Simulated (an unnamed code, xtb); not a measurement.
C5H8: which of two isomers lies lower

Structure a: `C=CC(=C)C`, a singlet. Structure b: `C=C/C=C/C`, a singlet. Both are isolated molecules in the gas phase, relaxed with PBE0-D3(BJ)/def2-SVP; the shapes shown needn't be the lowest conformers.

a (Å):

```xyz
13

C    -0.2459    0.0304    1.7340
C    -0.7669   -1.1034    1.2460
C    -0.7962   -1.4975   -0.1651
C    -1.3545   -2.6692   -0.5162
C    -0.1966   -0.5711   -1.1805
H     0.2181    0.7822    1.0900
H    -0.2668    0.2452    2.8049
H    -1.2186   -1.8189    1.9428
H    -1.7886   -3.3362    0.2340
H    -1.3941   -2.9951   -1.5588
H    -0.6956    0.4114   -1.1628
H     0.8703   -0.3915   -0.9705
H    -0.2824   -0.9815   -2.1956
```

b (Å):

```xyz
13

C    -2.6149   -1.5988    1.8080
C    -1.6411   -1.8949    0.9354
C    -0.7940   -0.9145    0.2795
C     0.1801   -1.2224   -0.5930
C     1.0644   -0.2411   -1.2807
H    -2.8337   -0.5626    2.0845
H    -3.2232   -2.3779    2.2728
H    -1.4514   -2.9456    0.6831
H    -0.9769    0.1396    0.5257
H     0.3475   -2.2825   -0.8260
H     2.1263   -0.4280   -1.0463
H     0.8277    0.7934   -0.9916
H     0.9719   -0.3204   -2.3773
```

Quicker runs give these differences E(b) − E(a): GFN2-xTB −1.07 kcal/mol; HF/STO-3G −1.60 kcal/mol (at GFN2-xTB geometries); r2SCAN-D4/def2-SVP −0.52 kcal/mol (at GFN2-xTB geometries).

Problem. Estimate E(b) − E(a) at the level CCSD(T)/def2-SVP + ΔMP2/def2-TZVPP.

Solution. Too close to call at this level: CCSD(T)/def2-SVP + ΔMP2/def2-TZVPP gives E(b) − E(a) = +0.66 kcal/mol.

How the difference moves with the method:

```tsv
level	geometry	E(b) − E(a) (kcal/mol)	departure from the last row (kcal/mol)	job, with rough time for the two
GFN2-xTB	GFN2-xTB	−1.07	−1.74	optimisation
HF/STO-3G	GFN2-xTB	−1.60	−2.27	single point, 0.26 s
r2SCAN-D4/def2-SVP	GFN2-xTB	−0.52	−1.18	single point, 3.3 s
PBE0-D3(BJ)/def2-SVP	PBE0-D3(BJ)/def2-SVP	−0.61	−1.28	optimisation, 25 s
HF/def2-SVP	PBE0-D3(BJ)/def2-SVP	−1.11	−1.77	part of the CCSD(T) run
MP2/def2-SVP	PBE0-D3(BJ)/def2-SVP	+0.04	−0.62	part of the CCSD(T) run
CCSD(T)/def2-SVP	PBE0-D3(BJ)/def2-SVP	0.00	−0.67	single point
CCSD(T)/def2-SVP + ΔMP2/def2-TZVPP	PBE0-D3(BJ)/def2-SVP	+0.66		single point, 29 s
```

As drawn, both hold the same kinds of bond in the same numbers.

The largest departure from CCSD(T)/def2-SVP + ΔMP2/def2-TZVPP is that of HF/STO-3G, 2.27 kcal/mol. The last row adds to CCSD(T) the change of the MP2 difference between the two basis sets, here +0.67 kcal/mol.

With harmonic frequencies from PBE0-D3(BJ)/def2-SVP (ideal gas, rigid rotor, one conformer each, 200 K, 1 atm): on the last row, ΔE + ΔZPE = +0.54, ΔH = +0.68, ΔG = +0.44 kcal/mol.

The correlated steps freeze 5 core orbitals. Codes used: unnamed code, xtb 6.7.1; the last row on 2 threads of Arm Neoverse V2 on a shared host.
